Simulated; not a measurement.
## Nudged elastic band run: BH₆P

The input (input.yaml):

```yaml
crystal:
  periodic: [false, false, false]
  atoms:
    - { symbol: B, position_ang: [-0.026111, 0.056677, 0.157682] }
    - { symbol: H, position_ang: [0.133044, 0.672782, 1.183076] }
    - { symbol: H, position_ang: [0.925663, -0.149493, -0.543006] }
    - { symbol: H, position_ang: [-1.134683, -0.047926, -0.293582] }
    - { symbol: P, position_ang: [0.039335, -2.621254, 1.061731] }
    - { symbol: H, position_ang: [-0.368463, -2.625922, -0.309764] }
    - { symbol: H, position_ang: [1.432314, -2.541289, 0.736436] }
    - { symbol: H, position_ang: [-0.104098, -1.165976, 1.249728] }
basis:
  gaussian: { orbitals: def2-mTZVP }
hamiltonian:
  xc: pbe
  dispersion: d4
neb:
  order_check: false
  images: 5
  f_tol: 0.05
  max_iterations: 60
  final_atoms:
    - { symbol: B, position_ang: [0.16943217, -0.83464242, -0.37936742] }
    - { symbol: H, position_ang: [-0.34909805, 1.3020097, 2.18854381] }
    - { symbol: H, position_ang: [1.14831762, -0.1448334, -0.42585416] }
    - { symbol: H, position_ang: [-0.90621895, -0.38913166, -0.66359016] }
    - { symbol: P, position_ang: [0.27744564, -2.51156554, 0.41126805] }
    - { symbol: H, position_ang: [-0.65631324, -3.34277274, -0.26995629] }
    - { symbol: H, position_ang: [1.50694419, -3.08541478, -0.01988861] }
    - { symbol: H, position_ang: [-0.29350838, 0.58394984, 2.40114578] }
  initial_path:
    images:
      - { positions_ang: [[-0.026111, 0.056677, 0.157682], [0.133044, 0.672782, 1.183076], [0.925663, -0.149493, -0.543006], [-1.134683, -0.047926, -0.293582], [0.039335, -2.621254, 1.061731], [-0.368463, -2.625922, -0.309764], [1.432314, -2.541289, 0.736436], [-0.104098, -1.165976, 1.249728]] }
      - { positions_ang: [[-0.02424924, 0.03420978, 0.09812949], [0.08758492, 0.45594739, 1.29490893], [0.95149139, -0.10234302, -0.5712168], [-1.10895024, -0.04492015, -0.39704307], [0.06339738, -2.44379928, 0.94755478], [-0.46357647, -2.73084134, -0.24669086], [1.44406434, -2.53092536, 0.72755386], [-0.05276109, -1.05972903, 1.38910466]] }
      - { positions_ang: [[-0.02238748, 0.01174256, 0.03857698], [0.04212585, 0.23911278, 1.40674187], [0.97731978, -0.05519303, -0.59942759], [-1.08321748, -0.04191429, -0.50050414], [0.08745975, -2.26634455, 0.83337856], [-0.55868993, -2.83576067, -0.18361773], [1.45581469, -2.52056173, 0.71867173], [-0.00142418, -0.95348207, 1.52848132]] }
      - { positions_ang: [[-0.02052572, -0.01072465, -0.02097553], [-0.00333323, 0.02227817, 1.5185748], [1.00314817, -0.00804305, -0.62763839], [-1.05748472, -0.03890844, -0.6039652], [0.11152213, -2.08888983, 0.71920234], [-0.6538034, -2.94068001, -0.12054459], [1.46756503, -2.51019809, 0.70978959], [0.04991273, -0.8472351, 1.66785798]] }
      - { positions_ang: [[0.04279358, -0.28536391, -0.14043949], [-0.11858817, 0.44885535, 1.74189781], [1.05153799, -0.05363983, -0.56037698], [-1.00706279, -0.15564951, -0.62384019], [0.16682996, -2.22978173, 0.61655758], [-0.65464001, -3.07471092, -0.17034849], [1.48069142, -2.70193698, 0.46656353], [-0.06456097, -0.37017346, 1.91228725]] }
      - { positions_ang: [[0.10611287, -0.56000316, -0.25990346], [-0.23384311, 0.87543252, 1.96522081], [1.09992781, -0.09923662, -0.49311557], [-0.95664087, -0.27239059, -0.64371517], [0.2221378, -2.37067364, 0.51391281], [-0.65547663, -3.20874183, -0.22015239], [1.4938178, -2.89367588, 0.22333746], [-0.17903468, 0.10688819, 2.15671651]] }
      - { positions_ang: [[0.16943217, -0.83464242, -0.37936742], [-0.34909805, 1.3020097, 2.18854381], [1.14831762, -0.1448334, -0.42585416], [-0.90621895, -0.38913166, -0.66359016], [0.27744564, -2.51156554, 0.41126805], [-0.65631324, -3.34277274, -0.26995629], [1.50694419, -3.08541478, -0.01988861], [-0.29350838, 0.58394984, 2.40114578]] }
```

Launched with:

```bash
$ dft run input.yaml --threads 1 --pin off --max-ram 2048MiB --backend cpu --events-out ev --progress --plain --runs-dir out
```

Output, in part (warnings, iteration lines, the closing report on the highest movable image, with atoms numbered from 0):

```
NEB end point (image 0): max|allowed force component| = 1.968e-2 eV/Å (the criterion of neb.relax_end_points is 1.000e-2)
NEB end point (image 6): max|allowed force component| = 5.244e-3 eV/Å (the criterion of neb.relax_end_points is 1.000e-2)
NEB iter   1: max|band force component| = 3.965e0 eV/Å  barrier→ = 2.4720 eV  barrier← = 2.5735 eV  Δτ_max = 0.1914 Å  (172 SCF iters)
NEB iter   2: max|band force component| = 1.988e0 eV/Å  barrier→ = 1.4838 eV  barrier← = 1.5854 eV  Δτ_max = 0.1999 Å  (142 SCF iters)
NEB iter   3: max|band force component| = 2.233e0 eV/Å  barrier→ = 0.8692 eV  barrier← = 0.9708 eV  Δτ_max = 0.1997 Å  (143 SCF iters)
NEB iter   4: max|band force component| = 1.819e0 eV/Å  barrier→ = 0.5584 eV  barrier← = 0.6600 eV  Δτ_max = 0.1997 Å  (139 SCF iters)
NEB iter   5: max|band force component| = 1.866e0 eV/Å  barrier→ = 0.3839 eV  barrier← = 0.4854 eV  Δτ_max = 0.1010 Å  (139 SCF iters)
NEB iter   6: max|band force component| = 6.224e-1 eV/Å  barrier→ = 0.2230 eV  barrier← = 0.3246 eV  Δτ_max = 0.0586 Å  (137 SCF iters)
NEB iter   7: max|band force component| = 4.158e-1 eV/Å  barrier→ = 0.2048 eV  barrier← = 0.3064 eV  CI = image 2  Δτ_max = 0.1469 Å  (138 SCF iters)
NEB iter   8: max|band force component| = 4.485e-1 eV/Å  barrier→ = 0.2928 eV  barrier← = 0.3944 eV  CI = image 2  Δτ_max = 0.0726 Å  (134 SCF iters)
NEB iter   9: max|band force component| = 3.656e-1 eV/Å  barrier→ = 0.2890 eV  barrier← = 0.3906 eV  CI = image 2  Δτ_max = 0.0723 Å  (134 SCF iters)
NEB iter  10: max|band force component| = 2.532e-1 eV/Å  barrier→ = 0.2856 eV  barrier← = 0.3872 eV  CI = image 2  Δτ_max = 0.0591 Å  (138 SCF iters)
NEB iter  11: max|band force component| = 1.176e-1 eV/Å  barrier→ = 0.2820 eV  barrier← = 0.3836 eV  CI = image 2  Δτ_max = 0.0725 Å  (137 SCF iters)
NEB iter  12: max|band force component| = 3.386e-1 eV/Å  barrier→ = 0.2759 eV  barrier← = 0.3775 eV  CI = image 2  Δτ_max = 0.0363 Å  (140 SCF iters)
NEB iter  13: max|band force component| = 3.596e-1 eV/Å  barrier→ = 0.2726 eV  barrier← = 0.3742 eV  CI = image 2  Δτ_max = 0.0181 Å  (130 SCF iters)
NEB iter  14: max|band force component| = 1.500e-1 eV/Å  barrier→ = 0.2711 eV  barrier← = 0.3727 eV  CI = image 2  Δτ_max = 0.0363 Å  (131 SCF iters)
NEB iter  15: max|band force component| = 5.238e-2 eV/Å  barrier→ = 0.2684 eV  barrier← = 0.3700 eV  CI = image 2  Δτ_max = 0.0724 Å  (128 SCF iters)
NEB iter  16: max|band force component| = 5.264e-1 eV/Å  barrier→ = 0.2642 eV  barrier← = 0.3658 eV  CI = image 2  Δτ_max = 0.0366 Å  (135 SCF iters)
NEB iter  17: max|band force component| = 4.890e-2 eV/Å  barrier→ = 0.2627 eV  barrier← = 0.3643 eV  CI = image 2  Δτ_max = 0.0665 Å  (136 SCF iters)
NEB iter  18: max|band force component| = 1.946e-1 eV/Å  barrier→ = 0.2621 eV  barrier← = 0.3637 eV  CI = image 2  Δτ_max = 0.0334 Å  (27 SCF iters)
NEB iter  19: max|band force component| = 9.333e-2 eV/Å  barrier→ = 0.2610 eV  barrier← = 0.3625 eV  CI = image 2  Δτ_max = 0.0664 Å  (137 SCF iters)
NEB iter  20: max|band force component| = 1.155e-1 eV/Å  barrier→ = 0.2609 eV  barrier← = 0.3625 eV  CI = image 2  Δτ_max = 0.0332 Å  (130 SCF iters)
NEB iter  21: max|band force component| = 8.435e-2 eV/Å  barrier→ = 0.2609 eV  barrier← = 0.3625 eV  CI = image 2  Δτ_max = 0.0333 Å  (123 SCF iters)
NEB iter  22: max|band force component| = 2.463e-2 eV/Å  barrier→ = 0.2609 eV  barrier← = 0.3625 eV  CI = image 2  Δτ_max = 0.0000 Å  (238 SCF iters)
Total energy: -10055.19163786 eV, -369.5214770376 hartree
Atom 0 at    -0.062982    -0.290561     0.185857 Å, force    -0.000190     0.001987     0.003241 eV/Å
Atom 1 at     0.101746     0.500417     1.145583 Å, force     0.000035     0.000120    -0.000742 eV/Å
Atom 2 at     0.845069    -0.163351    -0.578771 Å, force    -0.000365    -0.000392    -0.000633 eV/Å
Atom 3 at    -1.229989    -0.192131    -0.070998 Å, force     0.000337    -0.000321    -0.001186 eV/Å
Atom 4 at    -0.104519    -2.366478     0.854565 Å, force    -0.000052    -0.000265    -0.000134 eV/Å
Atom 5 at    -0.169972    -2.630418    -0.550186 Å, force     0.000045    -0.000286     0.000191 eV/Å
Atom 6 at     1.315053    -2.587368     0.892016 Å, force     0.000051    -0.000008    -0.000107 eV/Å
Atom 7 at     0.202595    -0.692512     1.364236 Å, force     0.000139    -0.000833    -0.000630 eV/Å
Dipole moment:     0.159872    -0.128376     0.114420 e Å
```

The forces met the threshold. The band force fell under the threshold earlier too, but the program's further tests of the path sent the band on. The profile has 2 maxima (images 2, 4) with wells between them (image 3): this band takes more than one step, which may be the mechanism or a detour left from its start path. A vibrational analysis at the climbing image gives one clearly imaginary mode, 633i cm⁻¹: a first-order saddle point. The orbitals stay closed-shell, which can raise the energy where a bond breaks towards radicals; this wasn't checked here.

Final band (atoms are numbered from 1 in the order of the input):

| image | path coordinate (Å) | energy (kcal/mol) | B1–H2 (Å) | P5–H8 (Å) | B1–P5 (Å) |
| --- | --- | --- | --- | --- | --- |
| 0 | 0.00 | 0.0 | 1.21 | 1.47 | 2.83 |
| 1 | 0.52 | 1.3 | 1.21 | 1.52 | 2.57 |
| 2 | 1.05 | 6.0 | 1.25 | 1.78 | 2.18 |
| 3 | 1.90 | 0.6 | 1.38 | 2.44 | 1.98 |
| 4 | 2.75 | 1.7 | 1.97 | 2.82 | 1.92 |
| 5 | 3.60 | -1.6 | 2.64 | 3.28 | 1.87 |
| 6 | 4.45 | -2.3 | 3.38 | 3.72 | 1.86 |

Time of the run: 2.1 min on 1 thread of Arm Neoverse V2, with other jobs on the host, peak memory 0.1 GiB.
